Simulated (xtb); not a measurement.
xtb input:

```bash
xtb mol.xyz --gfn 1 --sp --chrg -1 --uhf 0
```
mol.xyz:
```
10

C      0.00338377     0.10886783     0.55856994
C     -0.00493192     1.40362732    -0.22443988
C      0.00154860    -1.23332597    -0.22868881
H     -0.86721713     0.06866735     1.23737251
H      0.88297494     0.07298702     1.22592807
H      0.00802955    -2.13036317     0.42385519
H      0.88047196     1.44474346    -0.88717900
H     -0.89911906     1.44035123    -0.87554232
H     -0.88326491    -1.28787415    -0.87278214
H      0.87812193    -1.28352684    -0.88429978
```

**Question.** What final total energy does it print?

**Answer.** -10.24099 Eh (GFN1-xTB).

It need not be the lowest isomer of its formula. Whether it binds its extra electron was not tested at this geometry.
